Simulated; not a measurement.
Input file for the program: U-CCSD(T)/cc-pVDZ on CH2O (SMILES C=O), 2S+1 = 3, a spin state set in the input, which need not be the lowest, at the other state's geometry.

Input:
```yaml
crystal:
  periodic: [false, false, false]
  atoms:
    - {symbol: C, position_ang: [-0.51670530, 0.09829819, 0.00047900]}
    - {symbol: O, position_ang: [0.66102864, -0.12575431, -0.00061280]}
    - {symbol: H, position_ang: [-1.26944100, -0.71409007, 0.00072611]}
    - {symbol: H, position_ang: [-0.91855633, 1.13033542, 0.00130223]}
basis:
  gaussian:
    orbitals: cc-pVDZ
magnetization: {spin_polarized: true, initial_magnetization: 2}
correlation: {method: ccsd_t, electrons: outside_noble_gas}
scf: {omitted_lower_state_checks: [cluster_reference]}
```

Output:

```
WARN dft: RAYON_NUM_THREADS=2 ignored (pool sized by the plan → 2); use --threads N
Functional definition: HF
these checks for a lower state are left out or cut short: cluster_reference
integrals: 0.01 GiB planned
344 factors; integrals over basis functions are off by at most 9.4e-4 eV
mean field: 0.06 GiB planned
mean field evaluation 1: about -3094.2807 eV, gradient 1.4e1 eV
mean field evaluation 2: about -3094.2831 eV, gradient 1.4e1 eV
mean field evaluation 4: about -3095.8554 eV, gradient 3.1e0 eV
mean field evaluation 8: about -3096.1192 eV, gradient 1.4e-1 eV
mean field evaluation 16: about -3094.2472 eV, gradient 1.3e-2 eV
mean field -3096.11950152 eV, -113.7802930558 hartree, gradient 3.1e-6 eV, S^2 2.014864; 2 other end points of the search recorded, 0 dependent functions left out
2 core orbitals not correlated
reference -3096.11950152 eV, -113.7802930558 hartree; 7, 5 occupied and 29, 31 virtual orbitals, 344 factors
second order -7.20051473 eV of doubles, -0.00000000 eV of singles
coupled cluster: 0.08 GiB planned
cycle   1  -7.68470456 eV  change   -4.8e-1 eV  update   7.0e-2
cycle   2  -7.94571998 eV  change   -2.6e-1 eV  update   2.8e-2
cycle   3  -8.01667411 eV  change   -7.1e-2 eV  update   1.9e-2
cycle   4  -8.02326035 eV  change   -6.6e-3 eV  update   9.6e-3
cycle   5  -8.02499768 eV  change   -1.7e-3 eV  update   2.6e-3
cycle   6  -8.02564234 eV  change   -6.4e-4 eV  update   6.9e-4
cycle   7  -8.02565950 eV  change   -1.7e-5 eV  update   2.7e-4
cycle   8  -8.02568958 eV  change   -3.0e-5 eV  update   7.7e-5
cycle   9  -8.02569473 eV  change   -5.1e-6 eV  update   2.4e-5
cycle  10  -8.02570382 eV  change   -9.1e-6 eV  update   9.3e-6
perturbative correction -0.18517099 eV, -0.0068049083 hartree
Total energy: -3104.33037633 eV, -114.0820371396 hartree
Checks for a lower state left out: cluster_reference
```

Self-consistency was reached.

Cost: around 0.6 core-seconds (rough).
